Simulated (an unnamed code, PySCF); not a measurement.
Gas-phase enthalpy of formation at 298 K, by the atomisation route, of C=C1CCCCC1 (SMILES; C7H12, methylidenecyclohexane). Geometries: B3LYP-D3(BJ)/def2-TZVP minima from the unnamed code, one conformer each, not searched for the lowest. Correlated levels leave the core frozen unless marked. Open shells are spin-unrestricted. Spin-orbit coupling is left out. Non-relativistic. CBS(X,Y): correlation extrapolated as X^-3; Hartree-Fock from the larger set. [CCSD(T)-MP2]/basis is that difference in the basis named. Thermal terms are rigid-rotor harmonic-oscillator values from B3LYP-D3(BJ) frequencies (PySCF) at 298.15 K and 1 atm. 1 Eh = 627.5095 kcal/mol.

```json
[
 {"species": "C=C1CCCCC1", "count": "1", "E, RI-MP2/CBS(aug-cc-pVTZ,aug-cc-pVQZ)+[CCSD(T)-MP2]/aug-cc-pVTZ (unnamed code) (Eh)": "-273.59047", "E, PBE/def2-TZVPD (unnamed code) (Eh)": "-273.66966", "measured ΔHf at 0 K (kcal/mol)": "-", "H(298) - H(0) of the element (kcal/mol)": "-"},
 {"species": "C atom", "count": "7", "E, RI-MP2/CBS(aug-cc-pVTZ,aug-cc-pVQZ)+[CCSD(T)-MP2]/aug-cc-pVTZ (unnamed code) (Eh)": "-37.79159", "E, PBE/def2-TZVPD (unnamed code) (Eh)": "-37.79605", "measured ΔHf at 0 K (kcal/mol)": "169.98", "H(298) - H(0) of the element (kcal/mol)": "0.25"},
 {"species": "H atom", "count": "12", "E, RI-MP2/CBS(aug-cc-pVTZ,aug-cc-pVQZ)+[CCSD(T)-MP2]/aug-cc-pVTZ (unnamed code) (Eh)": "-0.49995", "E, PBE/def2-TZVPD (unnamed code) (Eh)": "-0.49962", "measured ΔHf at 0 K (kcal/mol)": "51.63", "H(298) - H(0) of the element (kcal/mol)": "1.01"}
]
```

Molecule: zero-point energy 109.52, H(298) - H(0) 4.74 kcal/mol. The route leaves out scalar relativity and anharmonic zero-point terms, the atoms' spin-orbit terms, and in the frozen-core level the core correlation. Atomic data: G2/97 table in ASE.

Measured: -6.0 kcal/mol (CRC Handbook, as tabulated in the package chemicals). This is an older compilation, not checked against later work.

Work out De, D0 and ΔHf at 0 and 298 K at both levels, and their errors against the measured value.


The atoms' values sum to 1809.42 (0 K) and 13.87 (thermal), in kcal/mol.
- RI-MP2/CBS(aug-cc-pVTZ,aug-cc-pVQZ)+[CCSD(T)-MP2]/aug-cc-pVTZ: De = 1913.87; D0 = 1913.87 - 109.52 = 1804.35; ΔHf(0 K) = 1809.42 - 1804.35 = 5.07; ΔHf(298 K) = 5.07 + 4.74 - 13.87 = -4.06; error +1.9.
- PBE/def2-TZVPD: De = 1946.45; D0 = 1946.45 - 109.52 = 1836.93; ΔHf(0 K) = 1809.42 - 1836.93 = -27.51; ΔHf(298 K) = -27.51 + 4.74 - 13.87 = -36.64; error -30.6.
